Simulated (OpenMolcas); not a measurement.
# C2H5O (ethoxy radical): a chain of runs

We compute the energy (UHF/ANO-L-MB), then the energy (CASSCF(5,5)/ANO-L-VDZP), then a single-point energy (CASPT2(5,5)/ANO-L-VDZP) of C2H5O (ethoxy radical). 

Program for the calculation: OpenMolcas 26.06.

### Step 1. The structure to begin with

C2H5O: 8 atoms, total charge 0, spin state doublet. SMILES: `CC[O]`. The shape is that of a PBE0-D4/def2-TZVP optimisation.

Bond lengths: C1–C2 1.515 Å, C2–O3 1.356 Å, C1–H4 1.093 Å, C1–H5 1.092 Å, C1–H6 1.092 Å, C2–H7 1.108 Å, C2–H8 1.108 Å. Some angles: C1–C2–O3 115.9°, C1–C2–H7 111.7°, C1–C2–H8 111.7°, O3–C2–H7 107.2°, O3–C2–H8 107.0°, C2–C1–H4 110.8°, C2–C1–H5 110.5°, C2–C1–H6 110.5°, H7–C2–H8 102.4°, H4–C1–H5 108.4°.

### Step 2. The energy at UHF/ANO-L-MB (run 1)

The input, step1.input:

```
* C2H5O Hartree-Fock
&gateway
coord
8
bohr
C     -0.84810908     1.12268629    -0.49983256
C      0.74228442    -1.05938047     0.45315632
O      3.16812585    -0.49775386     1.05824663
H     -2.76788185     0.49756489    -0.93579238
H     -0.02059801     1.92468606    -2.21097957
H     -0.95582347     2.61197945     0.92350916
H      0.79784237    -2.63560103    -0.92407607
H     -0.11584021    -1.96399236     2.13557949
basis
ANO-L-MB
group
NoSym
&seward
&scf
uhf
spin
2
prorbitals
0
```

Launch:

```sh
export MOLCAS_MEM=1860
pymolcas step1.input > step1.log
```

Log:

```text
--- Start Module: gateway ---
[...]
--- Stop Module: gateway /rc=_RC_ALL_IS_WELL_ ---
--- Start Module: seward ---
[...]
      Basis functions           20
--- Stop Module: seward /rc=_RC_ALL_IS_WELL_ ---
[...]
--- Start Module: scf ---
[...]
       Convergence after  16 Iterations
[...]
::    Total SCF energy                               -153.2133291115
[...]
      Total spin, S                                     0.5022383133
[...]
      Total electronic charge=   25.000000
      Total            charge=   -0.000000
[...]
      Dipole Moment (debye):
      Origin of the operator (angstrom)=    0.5443   -0.0795    0.1803
                   X= -1.5986E+00               Y= -5.0718E-01               Z= -3.6653E-01           Total=  1.7167E+00
      Quadrupole Moment (debye*angstrom):
[...]
--- Stop Module: scf /rc=_RC_ALL_IS_WELL_ ---
[...]
```

It took 2.4 s on 1 thread of Arm Neoverse V1, shared host; peak memory 0.37 GiB.

### Step 3. A single-point energy at CASSCF(5,5)/ANO-L-VDZP (RICD fitting) (run 2)

The input, step2.inp:

```
>>> EXPORT MOLCAS_PRINT=2

&gateway
  coord
  8
  bohr
  C     -0.84810908     1.12268629    -0.49983256
  C      0.74228442    -1.05938047     0.45315632
  O      3.16812585    -0.49775386     1.05824663
  H     -2.76788185     0.49756489    -0.93579238
  H     -0.02059801     1.92468606    -2.21097957
  H     -0.95582347     2.61197945     0.92350916
  H      0.79784237    -2.63560103    -0.92407607
  H     -0.11584021    -1.96399236     2.13557949
  basis=ANO-L-MB
  group=NoSym

&seward

&rasscf
  fileorb=$CurrDir/step1.UnaOrb
  spin=2
  nactel=5 0 0
  inactive=10
  ras2=5
  orblisting=Nothing
>>> COPY $Project.RunFile RUNFIL1
>>> COPY $Project.RasOrb INPORB

&gateway
  coord
  8
  bohr
  C     -0.84810908     1.12268629    -0.49983256
  C      0.74228442    -1.05938047     0.45315632
  O      3.16812585    -0.49775386     1.05824663
  H     -2.76788185     0.49756489    -0.93579238
  H     -0.02059801     1.92468606    -2.21097957
  H     -0.95582347     2.61197945     0.92350916
  H      0.79784237    -2.63560103    -0.92407607
  H     -0.11584021    -1.96399236     2.13557949
  basis=ANO-L-VDZP
  group=NoSym
  ricd

&seward
>>> COPY $Project.RunFile RUNFIL2

&expbas

&rasscf
  fileorb=$Project.ExpOrb
  spin=2
  nactel=5 0 0
  inactive=10
  ras2=5
  orblisting=Nothing
  orbappear=Compact
```

Launch:

```sh
export MOLCAS_MEM=1860
pymolcas step2.inp > step2.log
```

Log:

```text
--- Start Module: gateway ---
[...]
--- Stop Module: gateway /rc=_RC_ALL_IS_WELL_ ---
[...]
      Basis functions           20
[...]
      Number of active orbitals                  5
[...]
      Spin quantum number                      0.5
[...]
      Active orbitals                            5
[...]
      Number of CSFs                            75
[...]
      Number of root(s) required                 1
[...]
      Convergence after 25 iterations
[...]
      printout of CI-coefficients larger than  0.05 for root  1
      energy=    -153.246960
      conf/sym  11111     Coeff  Weight
             1  22u00  -0.98856 0.97726
            30  20u20  -0.06514 0.00424
            34  udu20   0.05475 0.00300
            37  udu02  -0.05877 0.00345
      Natural orbitals and occupation numbers for root  1
      sym 1:   1.982063   1.976132   1.000668   0.021700   0.019437
      ************************************************************************************************************************
      *                                                    Final results                                                     *
[...]
::    RASSCF root number  1 Total energy:   -153.24696049
[...]
      Basis functions           67
[...]
--- Start Module: expbas ---
[...]
--- Stop Module: expbas /rc=_RC_ALL_IS_WELL_ ---
--- Start Module: rasscf ---
[...]
      Convergence after 23 iterations
[...]
      Natural orbitals and occupation numbers for root  1
      sym 1:   1.980295   1.976851   1.000906   0.022711   0.019237
      ************************************************************************************************************************
      *                                                    Final results                                                     *
[...]
::    RASSCF root number  1 Total energy:   -153.54870195
[...]
      Total electronic charge=   25.000000
      Total            charge=   -0.000000
[...]
      Dipole Moment (debye):
      Origin of the operator (angstrom)=    0.5443   -0.0795    0.1803
                   X= -1.8903E+00               Y= -3.5610E-01               Z= -4.5006E-01           Total=  1.9755E+00
      Quadrupole Moment (debye*angstrom):
[...]
--- Stop Module: rasscf /rc=_RC_ALL_IS_WELL_ ---
[...]
```

Run time: 7.2 s. Hardware: 1 thread of Arm Neoverse V1, shared host; peak memory 0.37 GiB.

### Step 4. A single-point energy at CASPT2(5,5)/ANO-L-VDZP (RICD fitting, ipea shift 0.25 Eh, pt2 variant SS) (run 3)

The input, step3.inp:

```
&GATEWAY
Coord
8
bohr
C     -0.84810908     1.12268629    -0.49983256
C      0.74228442    -1.05938047     0.45315632
O      3.16812585    -0.49775386     1.05824663
H     -2.76788185     0.49756489    -0.93579238
H     -0.02059801     1.92468606    -2.21097957
H     -0.95582347     2.61197945     0.92350916
H      0.79784237    -2.63560103    -0.92407607
H     -0.11584021    -1.96399236     2.13557949
Basis = ANO-L-VDZP
Group = NoSym
RICD
&SEWARD
&RASSCF
FileOrb = $CurrDir/step2.RasOrb
Spin = 2
Nactel = 5 0 0
Inactive = 10
Ras2 = 5
OrbListing = Nothing
OrbAppear = Compact
&CASPT2
Imaginary = 0.2
```

Launch:

```sh
export MOLCAS_MEM=1860
pymolcas step3.inp > step3.log
```

Log:

```text
--- Start Module: gateway ---
[...]
--- Stop Module: gateway /rc=_RC_ALL_IS_WELL_ ---
[...]
      Basis functions           67
[...]
--- Start Module: rasscf ---
[...]
      Number of active orbitals                  5
[...]
      Spin quantum number                      0.5
[...]
      Active orbitals                            5
[...]
      Number of CSFs                            75
[...]
      Number of root(s) required                 1
[...]
      Convergence after  4 iterations
[...]
      printout of CI-coefficients larger than  0.05 for root  1
      energy=    -153.548702
      conf/sym  11111     Coeff  Weight
             1  22u00  -0.98839 0.97691
            30  20u20  -0.05882 0.00346
      Natural orbitals and occupation numbers for root  1
      sym 1:   1.980295   1.976852   1.000906   0.022711   0.019237
      ************************************************************************************************************************
      *                                                    Final results                                                     *
[...]
::    RASSCF root number  1 Total energy:   -153.54870195
[...]
      Total electronic charge=   25.000000
      Total            charge=   -0.000000
[...]
      Dipole Moment (debye):
      Origin of the operator (angstrom)=    0.5443   -0.0795    0.1803
                   X= -1.8902E+00               Y= -3.5611E-01               Z= -4.5004E-01           Total=  1.9754E+00
      Quadrupole Moment (debye*angstrom):
[...]
--- Stop Module: rasscf /rc=_RC_ALL_IS_WELL_ ---
[...]
--- Start Module: caspt2 ---
[...]
      E2 (Variational):          -0.3970600112
      Total energy:            -153.9457619593
[...]
      Reference weight:           0.88796
[...]
::    CASPT2 Root  1     Total energy:   -153.94576196
[...]
--- Stop Module: caspt2 /rc=_RC_ALL_IS_WELL_ ---
[...]
```

Run time: 3.9 s. Hardware: 1 thread of Arm Neoverse V1, shared host; peak memory 0.083 GiB.

### Step 5. Outcome

```
                                                     quantity          value
                            run 1, UHF/ANO-L-MB: total energy  -153.21333 Eh
                           run 1, UHF/ANO-L-MB: dipole moment         1.72 D
      run 1, UHF/ANO-L-MB: HOMO energy (highest over α and β)      -13.26 eV
       run 1, UHF/ANO-L-MB: LUMO energy (lowest over α and β)        3.74 eV
                                    run 1, UHF/ANO-L-MB: ⟨S²⟩          0.754
                  run 2, CASSCF(5,5)/ANO-L-VDZP: total energy  -153.54870 Eh
run 2, CASSCF(5,5)/ANO-L-VDZP: dipole moment (CASSCF density)         1.98 D
                  run 3, CASPT2(5,5)/ANO-L-VDZP: total energy  -153.94576 Eh
run 3, CASPT2(5,5)/ANO-L-VDZP: dipole moment (CASSCF density)         1.98 D
```

Mulliken charges (run 1, UHF/ANO-L-MB) run from -0.69 on C1 to +0.24 on H8; they depend strongly on the basis. Mulliken charges (run 2, CASSCF(5,5)/ANO-L-VDZP) run from -0.22 on O3 to +0.21 on C2; they depend strongly on the basis. Mulliken charges (run 3, CASPT2(5,5)/ANO-L-VDZP) of the CASSCF density run from -0.22 on O3 to +0.21 on C2; they depend strongly on the basis.
